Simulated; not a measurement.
Program: an electronic-structure code. Geometries: PBE0-D4/def2-TZVP. ΔE: electronic, gas phase. CBS: MP2 limit from def2 TZ/QZ plus the TZ coupled-cluster correction, frozen cores. This one scheme is used for every species. Functionals use def2-TZVPP. B3LYP here is the variant with VWN-RPA as its local correlation; programs differ in this. One conformer a species, not always the lowest.

Consider the hydrogenolysis of a C–Cl bond: `FCCCl` + H₂ → `CCF` + HCl.

| level | ΔE (kJ/mol) | difference from CCSD(T)/CBS |
| --- | --- | --- |
| PBE-D4 | -81.0 | 4.1 |
| B3LYP-D4 | -85.3 | -0.2 |
| ωB97X-V | -84.6 | 0.5 |
| ωB97M-V | -85.5 | -0.4 |
| PBE0 | -89.5 | -4.4 |
| B3LYP | -91.6 | -6.5 |
| HF/def2-TZVPP | -100.4 | -15.3 |
| MP2/def2-TZVPP | -84.4 | 0.7 |
| SCS-MP2/def2-TZVPP | -85.9 | -0.8 |
| CCSD/def2-TZVPP | -92.7 | -7.6 |
| CCSD(T)/def2-TZVPP | -88.1 | -3.0 |
| HF/def2-QZVPP | -100.6 | -15.5 |
| MP2/def2-QZVPP | -82.8 | 2.3 |
| SCS-MP2/def2-QZVPP | -84.5 | 0.6 |
| MP2/CBS(def2) | -81.5 | 3.6 |
| CCSD/CBS(def2) | -89.8 | -4.7 |
| CCSD(T)/CBS | -85.1 | 0 |

Largest T1 diagnostic among the species: 0.010.

From PBE to PBE0 (25 % exact exchange), in def2-TZVPP and without D4, ΔE moves by −4.6 kJ/mol. In def2-TZVPP, CCSD(T) changes the Hartree–Fock value by +12.3 kJ/mol (the triples alone add +4.6 kJ/mol) and MP2 changes it by +16.0 kJ/mol. The D4 term adds +6.2 kJ/mol with B3LYP and +3.3 kJ/mol with PBE0; it sums over pairs of atoms, weighted by their polarisabilities, and B3LYP, whose exchange is more repulsive, gets the larger term.

CCSD(T)/CBS has its own doubt, a few kJ/mol and more with outer-core shells, so smaller differences from it don't rank the levels.

Wall-clock times of runs on species here (2 to 8 atoms): B97M-V/def2-TZVPP single point (3 runs), 0.15 to 5.5 s each; PBE-D4/def2-TZVPP single point (4 runs), 0.1 to 1.8 s each; wB97X-V/def2-TZVPP single point (4 runs), 0.15 to 5.5 s each; MP2/def2-QZVPP single point, 10 s. They ran on 2 threads of AMD EPYC 7R13 (where recorded). Some hosts were shared, so the times are rough. The program was a development build.
